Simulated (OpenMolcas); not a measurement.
**C2H3Al (SMILES [CH]1=[CH][AlH]1), step by step**

Aim: a series of 18 runs (UHF/6-31G, CASSCF(4,4)/6-31G, SC-NEVPT2(4,4)/6-31G, MC-PDFT[ftrevPBE](4,4)/6-31G, CASPT2(4,4)/6-31G, MC-PDFT[tOreLYP](4,4)/6-31G, CASPT2[IPEA 0.15](4,4)/6-31G, CASPT2[IPEA 0.5](4,4)/6-31G, and more) of C2H3Al. 

Program for the calculation: OpenMolcas 26.06.

1 further run of the same task is left out (it didn't finish).

### 1 The system as given

C2H3Al has 6 atoms, charge 0, and is taken as a singlet. SMILES: `[CH]1=[CH][AlH]1`. Geometry: a GFN2-xTB relaxation, a rough one for these elements and not checked as a minimum.

Bond lengths: C1–C2 1.401 Å, C1–Al3 1.915 Å, C2–Al3 1.918 Å, C1–H4 1.092 Å, C2–H5 1.091 Å, Al3–H6 1.559 Å. Angles: C1–C2–Al3 68.5°, C2–C1–Al3 68.7°, C1–Al3–C2 42.9°, C1–C2–H5 124.1°, Al3–C2–H5 167.4°, C2–C1–H4 124.4°, Al3–C1–H4 167.0°, C1–Al3–H6 158.6°, C2–Al3–H6 158.5°.

### 2 A single-point energy at UHF/6-31G (RICD fitting, scramble 0.25) (run 1)

step1.inp reads:

```
* C2H3Al Hartree-Fock
&GATEWAY
Coord
6
angstrom
C       -0.663740      -0.508690      -0.307960
C        0.491990       0.161440      -0.729370
Al       0.194860       0.385930       1.151810
H       -1.316290      -1.085430      -0.966510
H        0.852390       0.170710      -1.759560
H        0.440790       0.876050       2.611600
Basis=6-31G
Group=NoSym
RICD
&SEWARD
&SCF
UHF
Scramble=0.25
PrOrbitals=1
```

Started as:

```
$ export MOLCAS_MEM=1860
$ pymolcas step1.inp > step1.log
```

What it wrote:

```text
--- Start Module: gateway ---
[...]
--- Stop Module: gateway /rc=_RC_ALL_IS_WELL_ ---
--- Start Module: seward ---
[...]
      Basis functions           37
--- Stop Module: seward /rc=_RC_ALL_IS_WELL_ ---
--- Start Module: scf ---
[...]
       Convergence after  18 Iterations
[...]
::    Total SCF energy                               -319.2382741985
[...]
      Total spin, S                                     0.0000000001
[...]
      Total electronic charge=   28.000000
      Total            charge=   -0.000000
[...]
      Dipole Moment (debye):
      Origin of the operator (angstrom)=    0.0588    0.1149    0.3428
                   X=  1.5408E-01               Y=  3.2243E-01               Z=  9.6787E-01           Total=  1.0317E+00
      Quadrupole Moment (debye*angstrom):
[...]
--- Stop Module: scf /rc=_RC_ALL_IS_WELL_ ---
[...]
```

Wall time 2.1 s (1 thread of Arm Neoverse V1, shared host); peak memory 0.08 GiB.

### 3 The vertical excitations at CASSCF(4,4)/6-31G (RICD fitting, 3 states averaged) (run 2)

step2.input reads:

```
&gateway
 coord
 6
 angstrom
 C       -0.663740      -0.508690      -0.307960
 C        0.491990       0.161440      -0.729370
 Al       0.194860       0.385930       1.151810
 H       -1.316290      -1.085430      -0.966510
 H        0.852390       0.170710      -1.759560
 H        0.440790       0.876050       2.611600
 basis=6-31G
 group=NoSym
 ricd

&seward

&rasscf
 fileorb=$CurrDir/step1.UnaOrb
 spin=1
 nactel=4 0 0
 inactive=12
 ras2=4
 ciroot=3 3 1
 orblisting=NoCore
 orbappear=Compact
```

Started as:

```
$ export MOLCAS_MEM=1860
$ pymolcas step2.input > step2.log
```

What it wrote:

```text
--- Start Module: gateway ---
[...]
--- Stop Module: gateway /rc=_RC_ALL_IS_WELL_ ---
[...]
      Basis functions           37
[...]
      Number of active orbitals                  4
[...]
      Spin quantum number                      0.0
[...]
      Active orbitals                            4
[...]
      Number of CSFs                            20
[...]
      Number of root(s) required                 3
[...]
      Convergence after 39 iterations
[...]
      printout of CI-coefficients larger than  0.05 for root  1
      energy=    -319.258798
      conf/sym  1111     Coeff  Weight
             1  2200  -0.97778 0.95605
             4  u2d0  -0.06414 0.00411
             6  2020   0.18914 0.03577
[...]
      Natural orbitals and occupation numbers for root  1
      sym 1:   1.997093   1.922979   0.074396   0.005532
      Natural orbitals and occupation numbers for root  2
      sym 1:   1.003043   1.892618   0.113898   0.990441
      Natural orbitals and occupation numbers for root  3
      sym 1:   1.306921   1.591437   0.724447   0.377196
      ************************************************************************************************************************
      *                                                    Final results                                                     *
[...]
::    RASSCF root number  1 Total energy:   -319.25879771
::    RASSCF root number  2 Total energy:   -319.09020542
::    RASSCF root number  3 Total energy:   -319.03622584
[...]
      Total electronic charge=   28.000000
      Total            charge=   -0.000000
[...]
      Dipole Moment (debye):
      Origin of the operator (angstrom)=    0.0588    0.1149    0.3428
                   X=  1.2014E-02               Y= -1.9642E-01               Z= -2.9405E-01           Total=  3.5382E-01
      Quadrupole Moment (debye*angstrom):
[...]
```

It took 3.6 s on 1 thread of Arm Neoverse V1, shared host; peak memory 0.083 GiB.

The roots found:

| excited state | energy (eV) |
| --- | --- |
| 1 | 4.588 |
| 2 | 6.056 |

Runs 3 to 17 aren't shown in full; the table further down has their settings and results.

### 4 The vertical excitations at RASPT2(4,6)/6-31G (RICD fitting, ipea shift 0.25 Eh, pt2 variant SS, 3 states averaged) (run 18)

step18.inp reads:

```
&GATEWAY
  Coord
  6
  angstrom
  C       -0.663740      -0.508690      -0.307960
  C        0.491990       0.161440      -0.729370
  Al       0.194860       0.385930       1.151810
  H       -1.316290      -1.085430      -0.966510
  H        0.852390       0.170710      -1.759560
  H        0.440790       0.876050       2.611600
  Basis
  6-31G
  Group
  NoSym
  RICD

&SEWARD

&RASSCF
  FileOrb
  $CurrDir/step2.RasOrb
  Spin
  1
  Nactel
  4 3 3
  Inactive
  12
  Ras1
  1
  Ras2
  2
  Ras3
  3
  CIRoot
  3 3 1
  OrbListing
  NoCore
  OrbAppear
  Compact

&CASPT2
  Multistate
  all
  NoMultistate
```

Started as:

```
$ export MOLCAS_MEM=1860
$ pymolcas step18.inp > step18.log
```

What it wrote:

```text
--- Start Module: gateway ---
[...]
      Basis functions           37
[...]
      Number of active orbitals                  6
[...]
      Spin quantum number                      0.0
[...]
      Active orbitals                            6
[...]
      Number of CSFs                            99
[...]
      Number of root(s) required                 3
[...]
      Convergence after 83 iterations
[...]
      printout of CI-coefficients larger than  0.05 for root  1
      energy=    -319.282156
      conf/sym  111111     Coeff  Weight
             1  220000  -0.92413 0.85402
             3  u2d000  -0.06029 0.00363
             4  202000   0.16368 0.02679
             7  2u0d00   0.26745 0.07153
            12  u2000d   0.12671 0.01605
            48  020002   0.09179 0.00843
[...]
      Natural orbitals and occupation numbers for root  1
      sym 1:   1.956711   1.919241   0.070378   0.011570   0.002175   0.039924
      Natural orbitals and occupation numbers for root  2
      sym 1:   0.994810   1.899339   0.107379   0.991906   0.000695   0.005871
      Natural orbitals and occupation numbers for root  3
      sym 1:   1.704757   1.224710   0.071408   0.718920   0.008424   0.271780
      ************************************************************************************************************************
      *                                                    Final results                                                     *
[...]
::    RASSCF root number  1 Total energy:   -319.28215599
::    RASSCF root number  2 Total energy:   -319.10411444
::    RASSCF root number  3 Total energy:   -319.06710584
[...]
      Reference weight:           0.92298
[...]
::    CASPT2 Root  1     Total energy:   -319.45619944
::    CASPT2 Root  2     Total energy:   -319.28040482
::    CASPT2 Root  3     Total energy:   -319.23270184
[...]
```

It took 10 s on 1 thread of Arm Neoverse V1, shared host; peak memory 0.089 GiB.

The roots found:

| excited state | energy (eV) |
| --- | --- |
| 1 | 4.784 |
| 2 | 6.082 |

### 5 All runs side by side

| run | level | starting guess | task | partner | energy (Eh) | dipole moment (D) of the reference | wall time |
| --- | --- | --- | --- | --- | --- | --- | --- |
| 1 | UHF/6-31G (RICD fitting, scramble 0.25) | – | energy | base | -319.238274 | 1.03 | 2.1 s |
| 2 | CASSCF(4,4)/6-31G (RICD fitting, 3 states averaged) | orbitals of step 1 | excited | base | -319.258798 | 1.48 | 3.6 s |
| 3 | SC-NEVPT2(4,4)/6-31G (RICD fitting, pt2 variant QD-SC-NEVPT2, 3 states averaged) | orbitals of step 2 | excited | base | -319.456461 | 1.48 | 2.4 s |
| 4 | CASSCF(4,4)/6-31G (RICD fitting, 3 states averaged) | orbitals of step 2 | excited | base | -319.258800 | 1.48 | 2.3 s |
| 5 | MC-PDFT[ftrevPBE](4,4)/6-31G (RICD fitting, hybrid share 0.25, 3 states averaged) | orbitals of step 2 | excited | rattled | -320.035098 | 1.52 | 4.2 s |
| 6 | CASSCF(4,4)/6-31G (RICD fitting, root 2, 3 states averaged) | orbitals of step 2 | gradient | base | -319.090201 | – | 3 s |
| 7 | CASPT2(4,4)/6-31G (RICD fitting, ipea shift 0.25 Eh, pt2 variant RMS, 3 states averaged) | orbitals of step 2 | excited | base | -319.451407 | 1.48 | 2.6 s |
| 8 | MC-PDFT[tOreLYP](4,4)/6-31G (RICD fitting, 3 states averaged) | orbitals of step 2 | excited | base | -320.232431 | 1.48 | 5.7 s |
| 9 | CASSCF(4,4)/6-31G (RICD fitting) | orbitals of step 2 | optimise | base | -319.288230 | 0.78 | 10 s |
| 10 | CASPT2[IPEA 0.15](4,4)/6-31G (RICD fitting, ipea shift 0.15 Eh, pt2 variant SS, 5 states averaged, sigma2 shift 0.3) | orbitals of step 2 | excited | base | -319.451052 | 1.60 | 5.4 s |
| 11 | CASPT2[IPEA 0.5](4,4)/6-31G (RICD fitting, casscf thresholds set, ipea shift 0.5 Eh, pt2 variant XDW, 3 states averaged) | orbitals of step 2 | excited | base | -319.454631 | 1.48 | 2.8 s |
| 12 | MC-PDFT[trevPBE](4,4)/6-31G (RICD fitting, 3 states averaged) | orbitals of step 2 | excited | base | -320.220568 | – | 3.6 s |
| 13 | CASPT2(4,4)/6-31G (RICD fitting, ipea shift 0.25 Eh, pt2 variant SS, real shift 0.1 Eh) | orbitals of step 2 | energy | triplet | -319.291005 | 3.09 | 4.2 s |
| 14 | CASSCF(4,4)/6-31G (RICD fitting, 3 states averaged, root 2) | orbitals of step 2 | optimise | base | not converged | – | 1.9 min |
| 15 | MRCI(4,4)/6-31G (2 states averaged) | orbitals of step 2 | excited | base | -319.461836 | 1.68 | 14 s |
| 16 | CASPT2[IPEA 0](4,4)/6-31G (RICD fitting, ipea shift 0 Eh, pt2 variant XMS, root 3, 3 states averaged) | orbitals of step 2 | gradient | base | -319.252732 | – | 4.2 s |
| 17 | CASPT2[IPEA 0.5](4,4)/6-31G (RICD fitting, ipea shift 0.5 Eh, pt2 variant MS, 3 states averaged) | orbitals of step 2 | excited | base | -319.449994 | 1.48 | 2.8 s |
| 18 | RASPT2(4,6)/6-31G (RICD fitting, ipea shift 0.25 Eh, pt2 variant SS, 3 states averaged) | orbitals of step 2 | excited | base | -319.456199 | 0.76 | 10 s |

### 6 Summary of results

| quantity | value |
| --- | --- |
| run 18, RASPT2(4,6)/6-31G: energy of the lowest of 3 roots | -319.45620 Eh |
| run 18, RASPT2(4,6)/6-31G: dipole moment (CASSCF density) | 0.76 D |
| run 18, RASPT2(4,6)/6-31G: lowest excitation energy within this active space | 4.78 eV |

All runs together took 3.3 min, the longest 1.9 min. 1 of the 18 runs did not end normally.
